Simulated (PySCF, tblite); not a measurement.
**C3H4O2, a complex of two parts: NMR shifts, interaction energy, infrared bands, spin-spin couplings and core binding energies**

Wanted: the NMR shifts, interaction energy, infrared bands, spin-spin couplings and core binding energies for `O=C=O` with `C=C`.

Programs: tblite 0.8.0 and PySCF 2.14.0. All values are calculated, for the isolated system unless a continuum is named. Atoms count from 0, parts from 1.

## 1. The system as given

9 atoms, charge 0, multiplicity 1; geometry: rigid parts in contact. Parts: 1 = atoms 0–2, `O=C=O`, charge 0; 2 = atoms 3–8, `C=C`, charge 0.

## 2. Bringing the parts together with GFN2-xTB

The job: settings as JSON, then the geometry in Å.

```
{"job": {"kind": "dock", "xc": "GFN2-xTB", "basis": "xTB"}, "charge": 0, "multiplicity": 1, "parts": [{"atoms": "0-2", "charge": 0, "multiplicity": 1}, {"atoms": "3-8", "charge": 0, "multiplicity": 1}]}
O     -1.143572    -0.010844     0.006905
C      0.000016    -0.000000    -0.000001
O      1.143556     0.010844    -0.006904
C     -1.167342     1.147716     2.747432
C     -1.367496     2.136184     1.901429
H     -0.177145     0.818857     3.017473
H     -1.983890     0.619680     3.212173
H     -0.551078     2.664584     1.436746
H     -2.357626     2.465484     1.631502
```

Level: GFN2-xTB search for minima from random contacts, gas phase.

Launch:

```console
> OMP_NUM_THREADS=1 python cluster_run.py task.json out
```

This one command runs all jobs of the session in turn.

The program printed:

```text
step      E/eV     max force
  0    -451.16945    0.213
  1    -451.17003    0.346
  2    -451.17257    0.183
  3    -451.17599    0.194
  4    -451.17852    0.273
  5    -451.18166    0.269
  6    -451.18828    0.286
  7    -451.19590    0.354
  8    -451.20199    0.363
  9    -451.20604    0.171
 10    -451.20735    0.407
 11    -451.20909    0.272
 12    -451.21032    0.150
 13    -451.21070    0.076
 14    -451.21081    0.044
 15    -451.21087    0.055
 16    -451.21097    0.060
 17    -451.21107    0.043
 18    -451.21115    0.017
 19    -451.21118    0.020
 20    -451.21120    0.035
 21    -451.21124    0.027
 22    -451.21131    0.036
 23    -451.21145    0.048
 24    -451.21160    0.045
 25    -451.21174    0.059
 26    -451.21189    0.059
 27    -451.21206    0.051
 28    -451.21237    0.065
 29    -451.21293    0.092
 30    -451.21373    0.124
 31    -451.21449    0.114
 32    -451.21472    0.217
 33    -451.21477    0.193
 34    -451.21530    0.032
 35    -451.21538    0.024
 36    -451.21547    0.031
 37    -451.21548    0.013

distinct minima (kcal/mol above the one taken): 0.00 0.18 0.38 0.54 0.93
by PBE0-D3(BJ)/def2-SVP single points: 0.00 0.03 0.42 0.95 -
binding energy -1.349 kcal/mol
```

The steps of the relaxation: (not every step is listed)

```csv
step,energy from step 0 (eV),largest force (eV/Å)
0,0.0000,0.2131
1,-0.0006,0.3452
2,-0.0031,0.1834
3,-0.0065,0.1939
4,-0.0091,0.2730
5,-0.0122,0.2689
6,-0.0188,0.2862
7,-0.0265,0.3544
8,-0.0325,0.3635
10,-0.0379,0.4064
12,-0.0409,0.1497
14,-0.0414,0.0436
16,-0.0415,0.0596
18,-0.0417,0.0176
20,-0.0418,0.0348
22,-0.0419,0.0359
24,-0.0421,0.0457
26,-0.0424,0.0595
28,-0.0429,0.0648
30,-0.0443,0.1232
32,-0.0453,0.2168
33,-0.0453,0.1931
34,-0.0459,0.0322
35,-0.0459,0.0240
36,-0.0460,0.0310
37,-0.0460,0.0124
```

Distances of close pairs at the start and the end, largest changes first:

```csv
bond,before (Å),after (Å),change (Å)
C4–H8,1.078,1.078,-0.000
C3–C4,1.316,1.317,+0.000
C4–H7,1.078,1.078,+0.000
C1–O2,1.144,1.144,+0.000
C3–H5,1.078,1.078,+0.000
C3–H6,1.078,1.078,-0.000
O0–C1,1.144,1.144,-0.000
```

Contacts between the parts in the structure taken on (a selection, picked against the atoms' radii; other short pairs can be missing):

```csv
atoms,distance (Å),kind (by distance and angle),angle (°)
C1···C4,3.25,inside the van der Waals sum,–
```

Minima and a leading contact of each: 0.00 kcal/mol, C1···C4 3.25 Å (inside the van der Waals sum); 0.18 kcal/mol, C1···C3 3.45 Å (at van der Waals distance); 0.38 kcal/mol, O2···C3 3.46 Å (at van der Waals distance); 0.54 kcal/mol, C1···C4 3.59 Å (at van der Waals distance); 0.93 kcal/mol, O2···H8 2.77 Å (at van der Waals distance).

## 3. Geometry optimisation at PBE0-D3(BJ)/def2-SVPD

The job: settings as JSON, then the geometry in Å.

```
{"job": {"xc": "PBE0", "basis": "def2-SVPD", "d3": "d3bj", "grid": 2, "kind": "geom", "shake": 0.01}, "charge": 0, "multiplicity": 1, "parts": [{"atoms": "0-2", "charge": 0, "multiplicity": 1}, {"atoms": "3-8", "charge": 0, "multiplicity": 1}]}
O     -1.120975    -0.344685    -0.387583
C     -0.083281    -0.063085    -0.064697
O      0.972314     0.191859     0.243921
C     -1.096068     1.175345     2.771529
C     -1.333667     2.163641     1.928775
H     -0.141909     0.865518     3.058479
H     -1.935523     0.621951     3.215878
H     -0.498494     2.729545     1.500474
H     -2.322726     2.489270     1.671428
```

The program printed:

```text
step   0  E = -266.68422249  max force = 0.086934
step   1  E = -266.69221648  max force = 0.003777
step   2  E = -266.69224703  max force = 0.001122
step   3  E = -266.69225660  max force = 0.000863
step   4  E = -266.69226455  max force = 0.000337
optimisation converged
```

It took 53 s on 1 thread of Arm Neoverse N1, shared host; peak memory 0.55 GiB.

Along the way:

```csv
step,energy from step 0 (eV),largest force component (eV/Å)
0,0.0000,4.4703
1,-0.2175,0.1942
2,-0.2184,0.0577
3,-0.2186,0.0444
4,-0.2188,0.0173
```

Distances of close pairs at the start and the end, largest changes first:

```csv
bond,before (Å),after (Å),change (Å)
C3–H5,1.043,1.093,+0.049
O0–C1,1.123,1.160,+0.037
C1–O2,1.129,1.160,+0.031
C4–H8,1.073,1.092,+0.019
C3–C4,1.320,1.332,+0.012
C3–H6,1.099,1.093,-0.007
C4–H7,1.096,1.093,-0.003
```

The next job starts from the end point, and lists it.

```csv
at the end point,value
point group (found at 0.08 Å tolerance),C1
"rotational constants (GHz, main isotopes)","8.050, 2.420, 2.116"
dipole moment (D),0.28
```

Contacts at the end point (a selection, picked against the atoms' radii; other short pairs can be missing):

```csv
atoms,distance (Å),kind (by distance and angle),angle (°)
C1···C4,3.39,inside the van der Waals sum,–
```

Against the parts relaxed at this level the binding energy is -2.27 kcal/mol, without counterpoise.

## 4. NMR shieldings: PBE0/pcSseg-2

The job: settings as JSON, then the geometry in Å.

```
{"job": {"kind": "nmr", "xc": "PBE0", "basis": "pcSseg-2"}, "charge": 0, "multiplicity": 1, "parts": [{"atoms": "0-2", "charge": 0, "multiplicity": 1}, {"atoms": "3-8", "charge": 0, "multiplicity": 1}]}
O     -1.253559    -0.411657    -0.474202
C     -0.174583    -0.135874    -0.151152
O      0.911608     0.130265     0.157121
C     -1.021012     1.236187     2.865984
C     -1.233664     2.243300     2.020638
H     -0.009741     0.934288     3.148504
H     -1.848688     0.678670     3.311122
H     -0.404692     2.803928     1.581568
H     -2.243093     2.550357     1.738970
```

Method: GIAO PBE0/pcSseg-2 NMR shielding, non-relativistic, gas phase.

The program printed:

```text
coarse grid: 7912 points
cycle   1  E = -266.8386467672  dE =  6.226e-01  |g| = 8.844e-01  |ddm| = 2.084e+00
cycle   2  E = -266.6033325206  dE =  2.353e-01  |g| = 1.484e+00  |ddm| = 9.587e-01
cycle   3  E = -266.9812881528  dE = -3.780e-01  |g| = 7.320e-02  |ddm| = 6.269e-01
cycle   4  E = -266.9824034097  dE = -1.115e-03  |g| = 3.241e-02  |ddm| = 6.295e-02
cycle   5  E = -266.9826392594  dE = -2.358e-04  |g| = 7.347e-03  |ddm| = 1.972e-02
cycle   6  E = -266.9826441056  dE = -4.846e-06  |g| = 5.385e-03  |ddm| = 4.849e-03
cycle   7  E = -266.9826493294  dE = -5.224e-06  |g| = 6.444e-04  |ddm| = 2.256e-03
final grid: 77528 points
cycle   8  E = -266.9789101304  dE = -5.099e-05  |g| = 1.021e-02  |ddm| = 3.318e-02
cycle   9  E = -266.9788839552  dE =  2.618e-05  |g| = 1.616e-02  |ddm| = 1.032e-02
cycle  10  E = -266.9789287000  dE = -4.474e-05  |g| = 1.275e-03  |ddm| = 6.486e-03
cycle  11  E = -266.9789290370  dE = -3.370e-07  |g| = 3.748e-04  |ddm| = 7.921e-04
cycle  12  E = -266.9789290499  dE = -1.289e-08  |g| = 2.693e-04  |ddm| = 2.287e-04
cycle  13  E = -266.9789290633  dE = -1.345e-08  |g| = 2.410e-05  |ddm| = 1.103e-04
cycle  14  E = -266.9789290635  dE = -1.138e-10  |g| = 3.409e-06  |ddm| = 1.682e-05
converged SCF energy = -266.9789290635

GIAO shielding tensors (ppm)
atom      isotropic    diamagn.    paramagn.     s11        s22        s33       span
  0 O      205.872     395.639    -189.767     99.658    111.283    406.674    307.016
  1 C       51.342     269.830    -218.488    -66.203    -63.829    284.059    350.262
  2 O      206.117     395.921    -189.804    101.026    113.628    403.698    302.672
  3 C       47.608     255.091    -207.482    -82.049     55.894    168.980    251.029
  4 C       47.829     255.404    -207.575    -81.718     56.217    168.989    250.707
  5 H       25.293      31.936      -6.642     21.646     26.070     28.164      6.518
  6 H       25.338      29.697      -4.360     22.072     25.811     28.130      6.058
  7 H       25.318      32.121      -6.804     21.671     26.132     28.149      6.478
  8 H       25.353      29.858      -4.506     22.081     25.900     28.077      5.996

== part 1 alone, relaxed ==
coarse grid: 3264 points
cycle   1  E = -188.3429074955  dE =  6.333e-01  |g| = 8.453e-01  |ddm| = 1.477e+00
cycle   2  E = -188.1061511477  dE =  2.368e-01  |g| = 1.464e+00  |ddm| = 8.971e-01
cycle   3  E = -188.4686310713  dE = -3.625e-01  |g| = 2.589e-02  |ddm| = 6.033e-01
cycle   4  E = -188.4687295032  dE = -9.843e-05  |g| = 1.108e-02  |ddm| = 2.342e-02
cycle   5  E = -188.4687534688  dE = -2.397e-05  |g| = 1.885e-03  |ddm| = 8.352e-03
cycle   6  E = -188.4687539530  dE = -4.842e-07  |g| = 1.901e-04  |ddm| = 6.865e-04
final grid: 33624 points
cycle   7  E = -188.4643845927  dE = -9.300e-06  |g| = 9.559e-03  |ddm| = 2.217e-02
cycle   8  E = -188.4643571502  dE =  2.744e-05  |g| = 1.604e-02  |ddm| = 9.173e-03
cycle   9  E = -188.4643994929  dE = -4.234e-05  |g| = 2.514e-04  |ddm| = 6.005e-03
cycle  10  E = -188.4643995042  dE = -1.124e-08  |g| = 4.908e-05  |ddm| = 1.705e-04
cycle  11  E = -188.4643995045  dE = -3.475e-10  |g| = 2.683e-05  |ddm| = 4.191e-05
converged SCF energy = -188.4643995045

GIAO shielding tensors (ppm)
atom      isotropic    diamagn.    paramagn.     s11        s22        s33       span
  0 O      212.669     392.325    -179.656    111.769    111.769    414.467    302.698
  1 C       51.472     266.406    -214.934    -65.566    -65.566    285.549    351.116
  2 O      212.665     392.324    -179.659    111.764    111.765    414.467    302.702

== part 2 alone, relaxed ==
coarse grid: 4656 points
cycle   1  E = -78.4918931295  dE = -1.249e-02  |g| = 2.745e-01  |ddm| = 1.468e+00
cycle   2  E = -78.4904022952  dE =  1.491e-03  |g| = 2.863e-01  |ddm| = 3.505e-01
cycle   3  E = -78.5122724963  dE = -2.187e-02  |g| = 5.461e-03  |ddm| = 1.783e-01
cycle   4  E = -78.5122817869  dE = -9.291e-06  |g| = 5.705e-04  |ddm| = 6.253e-03
final grid: 43904 points
cycle   5  E = -78.5133048982  dE = -3.637e-05  |g| = 4.661e-03  |ddm| = 1.909e-02
cycle   6  E = -78.5133044573  dE =  4.408e-07  |g| = 4.853e-03  |ddm| = 5.525e-03
cycle   7  E = -78.5133106242  dE = -6.167e-06  |g| = 8.049e-05  |ddm| = 2.997e-03
cycle   8  E = -78.5133106253  dE = -1.192e-09  |g| = 2.213e-05  |ddm| = 6.771e-05
cycle   9  E = -78.5133106254  dE = -8.561e-11  |g| = 5.392e-06  |ddm| = 1.504e-05
converged SCF energy = -78.5133106254

GIAO shielding tensors (ppm)
atom      isotropic    diamagn.    paramagn.     s11        s22        s33       span
  0 C       49.245     252.440    -203.195    -79.114     59.115    167.734    246.847
  1 C       49.245     252.444    -203.199    -79.114     59.115    167.734    246.848
  2 H       25.493      30.635      -5.142     22.569     25.414     28.496      5.928
  3 H       25.493      30.636      -5.143     22.569     25.414     28.496      5.928
  4 H       25.493      30.640      -5.147     22.569     25.413     28.497      5.928
  5 H       25.493      30.640      -5.147     22.568     25.414     28.496      5.927
```

Run time: 46 s. Hardware: 1 thread of Arm Neoverse N1, shared host; peak memory 0.81 GiB.

No reference compound was run at this level, so shieldings alone are listed.

```csv
atoms,environment,σ (ppm)
C3,"carbon bonded to C, 2 H",47.6
C4,"carbon bonded to C, 2 H",47.8
C1,carbon bonded to 2 O,51.3
H5,hydrogen on a carbon bonded to C,25.29
H7,hydrogen on a carbon bonded to C,25.32
H6,hydrogen on a carbon bonded to C,25.34
H8,hydrogen on a carbon bonded to C,25.35
O0,oxygen bonded to C,205.9
O2,oxygen bonded to C,206.1
```

Charges from the same density, by scheme (e):

```csv
atoms,Mulliken,IAO,Hirshfeld,ESP fit
O0,-0.27,-0.36,-0.17,-0.36
C1,0.53,0.71,0.33,0.69
O2,-0.27,-0.36,-0.17,-0.35
C3,-0.14,-0.31,-0.10,-0.34
C4,-0.14,-0.31,-0.10,-0.34
```

Mayer bond orders: O0–C1 2.10, C1–O2 2.09, C3–C4 1.91.

What binding changes (parts relaxed alone, same level, their own basis):

```csv
atom,σ alone (ppm),σ in the cluster,shift on binding (ppm)
O0,212.67,205.87,+6.80
O2,212.67,206.12,+6.55
C3,49.25,47.61,+1.64
C4,49.24,47.83,+1.42
C1,51.47,51.34,+0.13
H5,25.49,25.29,+0.20
H7,25.49,25.32,+0.18
H6,25.49,25.34,+0.16
H8,25.49,25.35,+0.14
```

## 5. Interaction energy: wB97M-D3(BJ)/def2-TZVPD

The job: settings as JSON, then the geometry in Å.

```
{"job": {"kind": "inter", "xc": "wB97M-D3(BJ)", "basis": "def2-TZVPD", "pairs": false}, "charge": 0, "multiplicity": 1, "parts": [{"atoms": "0-2", "charge": 0, "multiplicity": 1}, {"atoms": "3-8", "charge": 0, "multiplicity": 1}]}
O     -1.253559    -0.411657    -0.474202
C     -0.174583    -0.135874    -0.151152
O      0.911608     0.130265     0.157121
C     -1.021012     1.236187     2.865984
C     -1.233664     2.243300     2.020638
H     -0.009741     0.934288     3.148504
H     -1.848688     0.678670     3.311122
H     -0.404692     2.803928     1.581568
H     -2.243093     2.550357     1.738970
```

Method: wB97M-D3(BJ)/def2-TZVPD interaction energy, counterpoise and uncorrected, gas phase.

The program printed:

```text
part 1, own basis, geometry of the cluster
coarse grid: 15544 points
cycle   1  E = -188.5650685900  dE =  6.315e-01  |g| = 8.902e-01  |ddm| = 1.625e+00
cycle   2  E = -188.5089969875  dE =  5.607e-02  |g| = 1.144e+00  |ddm| = 1.002e+00
cycle   3  E = -188.7157372196  dE = -2.067e-01  |g| = 3.927e-02  |ddm| = 4.979e-01
cycle   4  E = -188.7160200596  dE = -2.828e-04  |g| = 1.228e-02  |ddm| = 4.080e-02
cycle   5  E = -188.7160549386  dE = -3.488e-05  |g| = 2.704e-03  |ddm| = 8.083e-03
cycle   6  E = -188.7160571752  dE = -2.237e-06  |g| = 8.555e-04  |ddm| = 2.788e-03
final grid: 33624 points
cycle   7  E = -188.7160328565  dE =  3.465e-08  |g| = 1.186e-03  |ddm| = 1.149e-03
cycle   8  E = -188.7160325261  dE =  3.304e-07  |g| = 1.856e-03  |ddm| = 1.291e-03
cycle   9  E = -188.7160330963  dE = -5.702e-07  |g| = 4.202e-05  |ddm| = 7.878e-04
cycle  10  E = -188.7160330968  dE = -5.469e-10  |g| = 2.392e-05  |ddm| = 4.870e-05
converged SCF energy = -188.7160330968

part 2, own basis, geometry of the cluster
coarse grid: 20248 points
cycle   1  E = -78.6236374618  dE =  3.046e-02  |g| = 1.575e-01  |ddm| = 1.592e+00
cycle   2  E = -78.6291622688  dE = -5.525e-03  |g| = 8.414e-02  |ddm| = 2.534e-01
cycle   3  E = -78.6308938491  dE = -1.732e-03  |g| = 1.507e-02  |ddm| = 8.190e-02
cycle   4  E = -78.6309728492  dE = -7.900e-05  |g| = 1.740e-03  |ddm| = 2.536e-02
cycle   5  E = -78.6309746595  dE = -1.810e-06  |g| = 3.649e-04  |ddm| = 3.919e-03
final grid: 43904 points
cycle   6  E = -78.6309696556  dE = -1.274e-07  |g| = 1.409e-04  |ddm| = 2.975e-03
cycle   7  E = -78.6309696699  dE = -1.431e-08  |g| = 7.999e-05  |ddm| = 5.854e-04
cycle   8  E = -78.6309696721  dE = -2.202e-09  |g| = 3.703e-05  |ddm| = 1.595e-04
cycle   9  E = -78.6309696727  dE = -6.740e-10  |g| = 1.016e-05  |ddm| = 1.260e-04
converged SCF energy = -78.6309696727

part 1, own basis, relaxed alone
coarse grid: 15544 points
cycle   1  E = -188.5651168173  dE =  6.316e-01  |g| = 8.901e-01  |ddm| = 1.626e+00
cycle   2  E = -188.5091113796  dE =  5.601e-02  |g| = 1.144e+00  |ddm| = 1.002e+00
cycle   3  E = -188.7157501218  dE = -2.066e-01  |g| = 3.926e-02  |ddm| = 4.979e-01
cycle   4  E = -188.7160328207  dE = -2.827e-04  |g| = 1.227e-02  |ddm| = 4.081e-02
cycle   5  E = -188.7160676956  dE = -3.487e-05  |g| = 2.647e-03  |ddm| = 8.068e-03
cycle   6  E = -188.7160699718  dE = -2.276e-06  |g| = 4.306e-04  |ddm| = 2.752e-03
final grid: 33624 points
cycle   7  E = -188.7160589592  dE = -9.930e-08  |g| = 1.927e-04  |ddm| = 8.258e-04
cycle   8  E = -188.7160589687  dE = -9.551e-09  |g| = 1.470e-04  |ddm| = 1.923e-04
cycle   9  E = -188.7160589719  dE = -3.160e-09  |g| = 3.968e-05  |ddm| = 8.160e-05
cycle  10  E = -188.7160589724  dE = -5.034e-10  |g| = 1.805e-05  |ddm| = 3.496e-05
converged SCF energy = -188.7160589724

part 2, own basis, relaxed alone
coarse grid: 20248 points
cycle   1  E = -78.6236328701  dE =  3.226e-02  |g| = 1.578e-01  |ddm| = 1.594e+00
cycle   2  E = -78.6291673564  dE = -5.534e-03  |g| = 8.449e-02  |ddm| = 2.543e-01
cycle   3  E = -78.6309127658  dE = -1.745e-03  |g| = 1.506e-02  |ddm| = 8.216e-02
cycle   4  E = -78.6309916607  dE = -7.889e-05  |g| = 1.738e-03  |ddm| = 2.531e-02
cycle   5  E = -78.6309934654  dE = -1.805e-06  |g| = 3.612e-04  |ddm| = 3.936e-03
final grid: 43904 points
cycle   6  E = -78.6309981522  dE = -1.364e-07  |g| = 1.350e-04  |ddm| = 5.196e-03
cycle   7  E = -78.6309981672  dE = -1.504e-08  |g| = 6.115e-05  |ddm| = 8.240e-04
cycle   8  E = -78.6309981691  dE = -1.920e-09  |g| = 2.851e-05  |ddm| = 1.997e-04
cycle   9  E = -78.6309981696  dE = -4.207e-10  |g| = 1.249e-06  |ddm| = 9.298e-05
converged SCF energy = -78.6309981696

cluster
final grid: 77528 points
cycle   1  E = -267.3480210086  dE = -6.750e-04  |g| = 9.087e-03  |ddm| = 3.474e-01
cycle   2  E = -267.3480716178  dE = -5.061e-05  |g| = 3.929e-03  |ddm| = 5.673e-02
cycle   3  E = -267.3480764215  dE = -4.804e-06  |g| = 3.355e-03  |ddm| = 9.648e-03
cycle   4  E = -267.3480789069  dE = -2.485e-06  |g| = 9.947e-04  |ddm| = 4.276e-03
cycle   5  E = -267.3480792105  dE = -3.036e-07  |g| = 3.097e-04  |ddm| = 1.908e-03
cycle   6  E = -267.3480792300  dE = -1.946e-08  |g| = 8.367e-05  |ddm| = 3.222e-04
cycle   7  E = -267.3480792321  dE = -2.104e-09  |g| = 1.931e-05  |ddm| = 2.761e-04
cycle   8  E = -267.3480792322  dE = -1.210e-10  |g| = 5.211e-06  |ddm| = 5.840e-05
converged SCF energy = -267.3480792322

part 1 in the basis of the cluster
final grid: 77528 points
cycle   1  E = -188.7160665862  dE = -3.342e-05  |g| = 1.003e-03  |ddm| = 2.296e-01
cycle   2  E = -188.7160670372  dE = -4.510e-07  |g| = 1.395e-04  |ddm| = 2.326e-02
cycle   3  E = -188.7160670474  dE = -1.020e-08  |g| = 2.707e-05  |ddm| = 3.131e-03
cycle   4  E = -188.7160670475  dE = -7.702e-11  |g| = 2.108e-05  |ddm| = 8.824e-05
converged SCF energy = -188.7160670475

part 2 in the basis of the cluster
final grid: 77528 points
cycle   1  E = -78.6310595448  dE = -8.951e-05  |g| = 1.949e-03  |ddm| = 2.063e-01
cycle   2  E = -78.6310633961  dE = -3.851e-06  |g| = 4.561e-04  |ddm| = 3.523e-02
cycle   3  E = -78.6310636675  dE = -2.714e-07  |g| = 1.320e-04  |ddm| = 9.186e-03
cycle   4  E = -78.6310636739  dE = -6.366e-09  |g| = 3.191e-05  |ddm| = 4.648e-04
cycle   5  E = -78.6310636747  dE = -7.988e-10  |g| = 6.477e-06  |ddm| = 2.491e-04
converged SCF energy = -78.6310636747

Interaction energy (kcal/mol)
  counterpoise       -1.763
  uncorrected        -1.844
  dispersion part    -1.168
  deformation         0.034
  binding            -1.730

Decomposition of the uncorrected value (kcal/mol)
  electrostatic      -1.959
  Pauli               1.744
  orbital            -0.460
  dispersion         -1.168

Charge of each part in the cluster: -0.003 0.003
```

Run time: 88 s. Hardware: 1 thread of Arm Neoverse N1, shared host; peak memory 0.63 GiB.

Contacts at this geometry (a selection, picked against the atoms' radii; other short pairs can be missing):

```csv
atoms,distance (Å),kind (by distance and angle),angle (°)
C1···C4,3.39,inside the van der Waals sum,–
```

The decomposition goes in steps from the parts' own densities: electrostatics between them unchanged, then the rise on making their orbitals orthogonal (called Pauli here; it holds the exchange-correlation between the parts too, so it can be small or negative at long range), then orbital relaxation, then the dispersion term. Charges of the parts share the cluster's density out in proportion to the parts' own densities.

The SCF energies in the log hold no dispersion term; the tabulated energies do.

The parts:

```csv
part,SMILES,deformation (kcal/mol),HOMO alone (eV),charge in the cluster (e)
1,O=C=O,0.02,-13.16,-0.003
2,C=C,0.02,-10.27,0.003
```

0.03 electrons are displaced on forming the cluster; the change lies nearest to O0, O2 about 16 % each; C1 16 %; C3, C4 about 12 % each; H5, H7 about 8 % each.

[end of part 1 of 3]
